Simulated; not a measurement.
Program: an electronic-structure code.

input.yaml

```yaml
crystal:
  periodic: [false, false, false]
  atoms:
    - { symbol: "N", position_ang: [-1.304073, -0.60601, 0.09704] }
    - { symbol: C, position_ang: [0.076172, -0.509298, 0.72104] }
    - { symbol: C, position_ang: [0.815868, 0.709215, 0.003876] }
    - { symbol: "N", position_ang: [0.473048, 0.736126, -1.479424] }
    - { symbol: F, position_ang: [0.386127, 1.914604, 0.589303] }
    - { symbol: H, position_ang: [-1.8769, 0.157869, 0.555584] }
    - { symbol: H, position_ang: [-1.740198, -1.493743, 0.474685] }
    - { symbol: H, position_ang: [0.61813, -1.446974, 0.499939] }
    - { symbol: H, position_ang: [0.068485, -0.357198, 1.821245] }
    - { symbol: H, position_ang: [1.925479, 0.598612, 0.124783] }
    - { symbol: H, position_ang: [1.111115, -1.9e-05, -1.902347] }
    - { symbol: H, position_ang: [-0.476453, 0.241716, -1.471724] }
basis:
  gaussian: { orbitals: STO-3G }
hamiltonian:
  xc: b3lyp
  dispersion: d4
md:
  timestep: 0.5
  n_steps: 25
  ensemble: nve
  temperature: 100.0
  initial_velocities: maxwell_boltzmann
  seed: 521329
  masses: [{ species: H, mass: 2.014 }]
  temperature_schedule: [{ n_steps: 10, end_temperature: 100.0 }]
```

Command:

```bash
$ dft run input.yaml --threads 1 --pin off --max-ram 2048MiB --backend cpu --events-out ev --progress --plain --runs-dir out
```

Problem. Does this input run?

Solution. The input was rejected before any iteration.

```
Error: invalid value for `md.temperature_schedule`: only applies to ensemble: nvt_langevin, nvt_nose_hoover or npt_langevin, whose set-point it moves — drop it or switch ensemble
```

Cost: the B3LYP-D4/STO-3G dynamics run behind this (12 atoms in its input) lasted 0.01 s of wall time on one thread of Arm Neoverse V1. The host was shared with other jobs. The program was a development build.
